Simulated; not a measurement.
**Energy profile**

The step: CH₃NO₂ ([NH][C]([OH])[OH]) + NH₃ → CH₃NO₂ ([NH2][C]([O])[OH]) + NH₃; bonds formed: H1–N7, N5–H6; bonds broken: H1–O2, H6–N7 (atoms numbered as in the saddle structure below).

H1  (-1.021, 0.139, 0.624)
O2  (-0.309, 1.230, 0.154)
C3  (0.690, 0.714, -0.445)
O4  (1.562, 1.584, -1.005)
N5  (0.915, -0.562, -0.546)
H6  (-0.313, -1.229, 0.228)
N7  (-1.228, -0.983, 0.783)
H8  (1.211, 2.463, -0.815)
H9  (1.761, -0.760, -1.061)
H10  (-1.199, -1.277, 1.750)
H11  (-2.070, -1.318, 0.333)
(Å)

Electronic energies by CCSD(T) at an estimated basis limit (MP2 extrapolated from triple and quadruple zeta, plus CCSD(T) − MP2 in triple zeta), on PBE0-D4/def2-TZVP structures; CH6N2O2, closed shell; no counterpoise correction. Computed with an electronic-structure code (basis: def2-TZVPP and def2-QZVPP); correlated methods freeze the cores. Extrapolation: Hartree–Fock as exp(−7.88 √X), correlation as X^−2.97.

Question: Give the profile in kcal/mol, counted from the separated reactants. (An estimate is asked for; the value comes from the calculation.)

Answer: The calculation gives:
| point | kcal/mol |
| --- | --- |
| separated: CH3NO2 (linked as [NH][C]([OH])[OH]; H1, O2, C3, O4, N5, H8, H9; singlet) + NH3 (H6, N7, H10, H11; singlet) | 0.00 |
| start structure | -12.81 |
| saddle | -4.13 |
| end structure | -26.88 |
| separated: NH3 (H1, N7, H10, H11; singlet) + CH3NO2 (linked as [NH2][C]([O])[OH]; O2, C3, O4, N5, H6, H8, H9; singlet) | -18.20 |
The saddle lies below the separated reactants: the barrier is submerged.

No T1 diagnostic of these runs exceeds 0.015.

For scale, one of the runs: CCSD(T)/def2-TZVPP, 239 basis functions, launched by `dft run in.yaml --threads 4 --pin off --events-out ev --progress --plain --max-ram 9574MiB`. Hardware: 4 CPU threads of an Arm Neoverse V1, shared host. Wall time 3.2 min; peak host memory 5 GiB.
